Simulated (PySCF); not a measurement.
Gas-phase reaction: Al(CH₃)Cl₂ + 2 C₂H₃ (vinyl) = AlH + t-C₂H₂Cl₂ + C₃H₆ (cyclic)

Method: PySCF energies plus ideal-gas RRHO corrections (1 bar). † marks an energy on the PBE0/def2-TZVP geometry and frequencies. Open shells (unrestricted): C₂H₃ (vinyl) (multiplicity 2); the rest are closed-shell singlets. B3LYP is the form with VWN-RPA correlation. Methyl groups turn as free rotors in Al(CH₃)Cl₂. Al(CH₃)Cl₂: computed as isolated molecules; such fragments, hydroxides, amides, oligomers or adducts are transient or little studied in the gas. The harmonic model lacks anharmonicity and excited electronic states, which grow with temperature; levels with a mode under 35 cm⁻¹ are left out.

```json
[
 {"level": "B3LYP/def2-TZVP†", "ΔE electronic, kJ": "140", "ΔH°(298 K), kJ": "154", "ΔS°(298 K), J/K": "-87", "ΔG°(1800 K), kJ": "322"},
 {"level": "BLYP/def2-TZVP†", "ΔE electronic, kJ": "138", "ΔH°(298 K), kJ": "152", "ΔS°(298 K), J/K": "-87", "ΔG°(1800 K), kJ": "320"},
 {"level": "PBE/def2-TZVP†", "ΔE electronic, kJ": "99", "ΔH°(298 K), kJ": "113", "ΔS°(298 K), J/K": "-87", "ΔG°(1800 K), kJ": "281"},
 {"level": "PBE0/def2-QZVP†", "ΔE electronic, kJ": "116", "ΔH°(298 K), kJ": "130", "ΔS°(298 K), J/K": "-87", "ΔG°(1800 K), kJ": "298"},
 {"level": "r2SCAN/def2-TZVP†", "ΔE electronic, kJ": "173", "ΔH°(298 K), kJ": "188", "ΔS°(298 K), J/K": "-87", "ΔG°(1800 K), kJ": "356"},
 {"level": "LDA/def2-TZVP†", "ΔE electronic, kJ": "28", "ΔH°(298 K), kJ": "42", "ΔS°(298 K), J/K": "-87", "ΔG°(1800 K), kJ": "210"}
]
```
ΔH° is lowest at LDA/def2-TZVP† and highest at r2SCAN/def2-TZVP†. No reference value is set beside these.
